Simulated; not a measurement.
Breaking the Al1–H2 bond in AlH (multiplicity 1 held). Energies count from the point at 1.662 Å.


Full CI gives the lowest state of the spin.

Correlated levels freeze the cores.

Codes used: the program.

Q: What energy at R = 6.648 Å does FCI/cc-pV(D+d)Z give?

A: 2.98 eV
